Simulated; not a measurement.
1T (CdI2-type) PdTe2 was calculated with rVV10 (plane waves, PAW).

Numerical settings: plane-wave cutoff 500 eV, scalar-relativistic PAW data made under PBE.

Computed at the level's own relaxed cell.

Q: What does this level give for the volume per atom, equilibrium lattice constant a and c axis length?

A: 
- volume per atom: 26.12 Å³/atom
- equilibrium lattice constant a: 4.137 Å
- c axis length: 5.288 Å

Note: the volume lies 8 % above that of the published cell.

Spin–orbit coupling is not included.

Computed values are for the static lattice.

The result took roughly 2.1 core-minutes.
